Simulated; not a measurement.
input.yaml

```yaml
crystal:
  periodic: [false, false, false]
  atoms:
    - { symbol: Si, position_ang: [-1.097376, 0.208247, -0.212671] }
    - { symbol: "N", position_ang: [-0.10179, -1.287566, -0.109977] }
    - { symbol: H, position_ang: [-2.373386, -0.106133, -0.962793] }
    - { symbol: H, position_ang: [-1.446478, 0.699704, 1.167207] }
    - { symbol: H, position_ang: [-0.406154, 1.292209, -0.989529] }
    - { symbol: H, position_ang: [1.819546, -0.05902, 0.294254] }
    - { symbol: S, position_ang: [2.041175, 1.121156, 0.943413] }
    - { symbol: H, position_ang: [-0.035168, -1.682596, 0.834329] }
    - { symbol: H, position_ang: [-0.377888, -2.035846, -0.754427] }
    - { symbol: H, position_ang: [1.977521, 1.849946, -0.209906] }
basis:
  gaussian: { orbitals: def2-SVP }
hamiltonian:
  xc: pbe
  dispersion: d4
relax:
  f_tol: 0.03
  max_steps: 50
```

Command:

```bash
$ dft run input.yaml --threads 2 --pin off --max-ram 3072MiB --backend cpu --events-out ev --progress --plain --runs-dir out
```

Hardware: 2 threads of Arm Neoverse V1, on a shared host.

**Question.** Roughly how long does this run take, and how much memory?

**Answer.** 20 s, with a peak of 0.12 GiB, for 14 ionic steps.
